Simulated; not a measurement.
in.yaml

```yaml
crystal:
  periodic: [false, false, false]
  atoms:
    - {symbol: Si, position_ang: [0.000000, 0.000000, 0.000000]}
    - {symbol: Si, position_ang: [0.000000, 0.000000, 7.661000]}
basis:
  gaussian: {orbitals: 6-31G}
magnetization: {spin_polarized: false}
correlation: {method: ccsdt, electrons: outside_noble_gas, diis_vectors: 2}
```

```sh
$ dft run in.yaml --threads 1 --pin off --events-out ev --progress --plain --max-ram 2393MiB
```

Log:

```
465 factors; integrals over basis functions are off by at most 6.0e-8 eV
mean field evaluation 1: about -15710.8338 eV, gradient 1.6e0 eV
mean field evaluation 2: about -15710.8338 eV, gradient 1.6e0 eV
mean field evaluation 4: about -15710.8537 eV, gradient 8.0e-2 eV
mean field evaluation 8: about -15710.8537 eV, gradient 1.2e-2 eV
mean field evaluation 16: about -15715.6178 eV, gradient 1.1e0 eV
mean field evaluation 32: about -15710.8537 eV, gradient 7.8e-2 eV
mean field evaluation 64: about -15710.8537 eV, gradient 1.4e-6 eV
mean field evaluation 96: about -15715.6197 eV, gradient 9.1e-4 eV
mean field evaluation 128: about -15715.6253 eV, gradient 5.7e-6 eV
mean field evaluation 160: about -15715.6226 eV, gradient 4.2e-2 eV
...
cycle 290  -2.31557887 eV  change   -8.4e-6 eV  update   5.1e-3
cycle 291  -2.31557420 eV  change    4.7e-6 eV  update   5.1e-3
cycle 292  -2.31556252 eV  change    1.2e-5 eV  update   5.6e-3
cycle 293  -2.31556454 eV  change   -2.0e-6 eV  update   2.8e-3
cycle 294  -2.31556565 eV  change   -1.1e-6 eV  update   5.2e-3
cycle 295  -2.31555863 eV  change    7.0e-6 eV  update   3.8e-3
cycle 296  -2.31555739 eV  change    1.2e-6 eV  update   2.4e-3
cycle 297  -2.31555759 eV  change   -2.0e-7 eV  update   2.2e-3
cycle 298  -2.31555702 eV  change    5.7e-7 eV  update   2.5e-3
cycle 299  -2.31555482 eV  change    2.2e-6 eV  update   4.1e-3
Error: not converged in 300 cycles: update norm 1.857e-3, energy change -5.394e-6 eV, smallest ratio of the change in the update to the step in singles and doubles: 1.8e-1
```

The run gave no result to rely on (not converged).

Ran on 1 thread of Arm Neoverse V1, shared host: 8.5 s wall, 0.2 GiB peak host memory.
